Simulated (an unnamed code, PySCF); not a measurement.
Dimer: HCl (SMILES Cl) (first 2 atoms) with HCl (SMILES Cl); geometry from B3LYP-D3(BJ)/def2-TZVP, rigid monomers moved along the line of their centres of mass till Cl1···H4 is 2.24 Å.
(charge 0, multiplicity 1):
```xyz
4

Cl    -0.1630     0.3794    -0.1016
H      0.9635    -0.2287    -0.1961
Cl     0.3451     0.1519     3.3537
H     -0.0280     0.3372     2.1348
```

Quantity: the interaction energy.

Counterpoise-corrected where a basis set is named; no monomer relaxation.

Correlated levels freeze the cores. CBS: X⁻³ extrapolation of the correlation energy, Hartree–Fock from the larger set.

Run with the unnamed code with Gaussian orbitals; PySCF for the dispersion terms.

Costs are ratios of core time to PBE/def2-TZVPPD (roughly 3 s), for whole runs (searches for the state included, and forces where a run took them) on one shared machine, so rough; each difference counts from -56.8 meV (MP2/CBS(aug-cc-pV(T+d)Z, aug-cc-pV(Q+d)Z) + ΔCCSD(T)/aug-cc-pV(T+d)Z, a level with limits of its own).

```tsv
level	basis functions	cost
PBE/def2-TZVPPD	136	×1
PBE-D3(BJ)/def2-TZVPPD	136	×1
B3LYP/def2-TZVPPD	136	×1
B3LYP-D3(BJ)/def2-TZVPPD	136	×1
PBE0/def2-TZVPPD	136	×1
r2SCAN/def2-TZVPPD	136	×2
r2SCAN-D3(BJ)/def2-TZVPPD	136	×2
MP2/aug-cc-pV(Q+d)Z	270	×2
CCSD(T)/aug-cc-pV(D+d)Z	82	×2
wB97M-V/def2-TZVPPD	136	×3
wB97X-V/def2-TZVPPD	136	×3
CCSD(T)/aug-cc-pV(T+d)Z	156	×20
```

Which is the cheapest listed level whose difference stays within 10.8 meV?

PBE0/def2-TZVPPD (1.9 meV, cost ×1).

What does the step from CCSD(T)/aug-cc-pV(D+d)Z to CCSD(T)/aug-cc-pV(T+d)Z cost and buy?

82 to 156 functions, cost ×7 (rough); the difference goes from 51.8 to 16.2 meV.

Each difference (meV): PBE/def2-TZVPPD -10.9; PBE-D3(BJ)/def2-TZVPPD -42.9; B3LYP/def2-TZVPPD 38.6; B3LYP-D3(BJ)/def2-TZVPPD -18.1; PBE0/def2-TZVPPD 1.9; r2SCAN/def2-TZVPPD -11.2; r2SCAN-D3(BJ)/def2-TZVPPD -21.4; MP2/aug-cc-pV(Q+d)Z -14.9; CCSD(T)/aug-cc-pV(D+d)Z 51.8; wB97M-V/def2-TZVPPD 6.9; wB97X-V/def2-TZVPPD 4.7; CCSD(T)/aug-cc-pV(T+d)Z 16.2.
